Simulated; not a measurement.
## Reading a saddle point

A first-order saddle point of SiH6O2, closed shell, PBE0-D4/def2-TZVP, with one imaginary mode of 1200i cm⁻¹:

| atom | x (Å) | y (Å) | z (Å) |
| --- | --- | --- | --- |
| Si1 | -0.4410 | -0.0925 | 0.2378 |
| O2 | 1.2707 | -0.8213 | 0.0530 |
| H3 | -0.9963 | -1.1494 | -0.6863 |
| H4 | -1.0512 | -0.4534 | 1.5413 |
| O5 | -0.9124 | 1.2637 | -0.5891 |
| H6 | 1.3871 | 0.1815 | 0.5518 |
| H7 | 0.6701 | 0.9341 | 1.0323 |
| H8 | 1.6054 | -0.9269 | -0.8457 |
| H9 | -1.5324 | 1.0641 | -1.2951 |

Computed with an electronic-structure code (basis: def2-TZVPP and def2-QZVPP); correlated methods freeze the cores. Extrapolation: Hartree–Fock as exp(−7.88 √X), correlation as X^−2.97.

Q: Which contacts change along the imaginary mode, and what lies on either side? (A judgement: the text doesn't fix the answer.)

A: Computed: The step is SiH₄O₂ ([OH][SiH2][OH]) + H₂ → SiH₄O ([OH][SiH3]) + H₂O, with the molecules in contact on both sides. Shortening one way: Si1–H7, O2–H6; lengthening the same way: Si1–O2, H6–H7.
```csv
pair,one side (Å),saddle (Å),other side (Å)
Si1–H7,4.51,1.71,1.48
O2–H6,2.61,1.13,0.96
Si1–O2,1.64,1.87,2.87
H6–H7,0.75,1.15,2.91
```

Q: Which side is lower, and how far does the saddle lie above each? (To be estimated.)

A: Computed: The side with Si1–O2, H6–H7 short is lower by 80.1 kJ/mol; the saddle lies 239.0 kJ/mol above it and 158.9 kJ/mol above the other (CCSD(T) at an estimated basis limit (MP2 extrapolated from triple and quadruple zeta, plus CCSD(T) − MP2 in triple zeta); electronic energies).

The T1 diagnostic stays at or below 0.012.

Labels in which every atom is bracketed show which atoms are joined, not bond orders.

For scale, one of the runs: CCSD(T)/def2-TZVPP, 188 basis functions, launched by `dft run in.yaml --threads 2 --pin off --events-out ev --progress --plain --max-ram 4352MiB`. The run took 46 s on 2 CPU threads (shared host), with 2 GiB of host memory at its peak.
